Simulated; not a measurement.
Input for the program: R-RI-MP2/aug-cc-pVQZ on H2O (SMILES O). Files ending in .json are basis or fitting sets from the Basis Set Exchange.

Input:
```yaml
crystal:
  periodic: [false, false, false]
  atoms:
    - {symbol: O, position_ang: [0.94141999, 0.08063314, 2.47672263]}
    - {symbol: H, position_ang: [0.57033749, -0.79574738, 2.65206878]}
    - {symbol: H, position_ang: [0.30577096, 0.73560710, 2.79757694]}
basis:
  gaussian:
    orbitals: aug-cc-pVQZ
    fitting: {mean_field: def2-universal-JKFIT, correlation: aug-cc-pVQZ-RIFIT.json}
magnetization: {spin_polarized: false}
correlation: {method: mp2, electrons: outside_noble_gas}
scf: {lower_state_search: off}
```

It printed:

```
WARN dft: RAYON_NUM_THREADS=1 ignored (pool sized by the plan → 1); use --threads N
Functional definition: HF
these checks for a lower state are left out or cut short: stability, starts, cluster_reference, orbital_swaps, neighbouring_geometries, increment
integrals: 0.06 GiB planned
113 factors; integrals over basis functions are off by at most 2.4e0 eV
328 factors; integrals over basis functions are off by at most 5.7e-1 eV
mean field: 0.16 GiB planned
mean field evaluation 1: about -2067.9461 eV, gradient 3.4e1 eV
mean field evaluation 2: about -2069.0899 eV, gradient 2.3e1 eV
mean field evaluation 4: about -2069.8324 eV, gradient 3.4e-1 eV
mean field evaluation 8: about -2069.8330 eV, gradient 1.1e-6 eV
mean field -2069.83297220 eV, -76.0649587453 hartree, gradient 1.1e-6 eV, S^2 0.000000; 0 other end points of the search recorded, 0 dependent functions left out
1 core orbitals not correlated
reference -2069.83297220 eV, -76.0649587453 hartree; 4, 4 occupied and 167, 167 virtual orbitals, 328 factors
second order -7.79406868 eV of doubles, -0.00000000 eV of singles
Total energy: -2077.62704089 eV, -76.3513854863 hartree
Checks for a lower state left out: stability, starts, cluster_reference, orbital_swaps, neighbouring_geometries, increment
```

The run converged.

Cost: roughly 0.9 core-seconds.
